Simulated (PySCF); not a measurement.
Gas-phase reaction: 6 F + C₄H₁₀ (n-butane) → 2 C₂HF₃ + 4 H₂

Computed with PySCF (xtb for GFN2) and rigid-rotor harmonic-oscillator thermochemistry at 1 bar. S°(298 K) at PBE0/def2-TZVP differs from the NASA 1993 table for C₄H₁₀ (n-butane) (-9 J/mol/K); whether the harmonic model or the table's entry is off was not settled. † marks an energy on the PBE0/def2-TZVP geometry and frequencies; other levels use their own. MP2 freezes the core. Open shells (unrestricted): F (multiplicity 2, electronic degeneracy 6); the rest are closed-shell singlets. GFN2 has no spin-polarisation term. Spin-orbit splitting is ignored; it lowers the true energy and changes the entropy of F. MP2 isn't extrapolated to the basis-set limit; its ΔH°(298 K) is -1293.2 kJ in def2-SVP and -1403.7 kJ in def2-TZVPP. The harmonic model lacks anharmonicity and excited electronic states, which grow with temperature; levels with a mode under 35 cm⁻¹ are left out. Internal rotation in C₄H₁₀ (n-butane) is treated as a harmonic vibration of one conformer, which makes the entropy rough.

| level | ΔE electronic, kJ | ΔH°(298 K), kJ | ΔS°(298 K), J/K | ΔG°(1200 K), kJ |
|---|---|---|---|---|
| GFN2-xTB | -1145 | -1245 | -147 | -1092 |
| MP2/def2-SVP† | -1216 | -1293 | -158 | -1121 |
| MP2/def2-TZVPP† | -1327 | -1404 | -158 | -1232 |
| PBE/def2-SVP | -1483 | -1558 | -153 | -1392 |
| PBE0/def2-SVP† | -1248 | -1325 | -158 | -1153 |
| PBE0/def2-TZVP | -1231 | -1308 | -158 | -1136 |
| ωB97X-V/def2-TZVP† | -1260 | -1337 | -158 | -1166 |
ΔH° is lowest at PBE/def2-SVP and highest at GFN2-xTB. No reference value is set beside these.
